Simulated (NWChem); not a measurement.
Molecule: trifluoromethane (CHF3); SMILES FC(F)F

```xyz
5

F      0.8805     0.8805    -0.1260
C      0.0000     0.0000     0.3340
F      0.3223    -1.2028    -0.1260
F     -1.2028     0.3223    -0.1260
H      0.0000     0.0000     1.4372
```
Atoms are numbered in this order, from 1.

Computed with NWChem. Geometry optimised at PBE0/def2-SVP; all other runs use it. Pople sets run with spherical d functions.

```
quantity                                                                level  value
--------------------------------------------------------  -------------------  -----
highest occupied level (eV)                                     N12/def2-TZVP  -9.59
charge (e), Mulliken F4                                   Hartree-Fock/6-31G*    ___
−ε(HOMO) (eV)                                                 B3LYP/def2-TZVP    ___
cavity-dispersion-structure term (kcal/mol) in 1-octanol   PBE0/def2-SVP, SMD    1.4
dipole (D)                                                      PBE0/def2-SVP   1.50
highest harmonic frequency (cm⁻¹)                               PBE0/def2-SVP    ___
```

### Question
Complete the blanks.

### Answer

- charge (e), Mulliken F4, value: -0.40
- −ε(HOMO) (eV), value: 11.06
- highest harmonic frequency (cm⁻¹), value: 3140
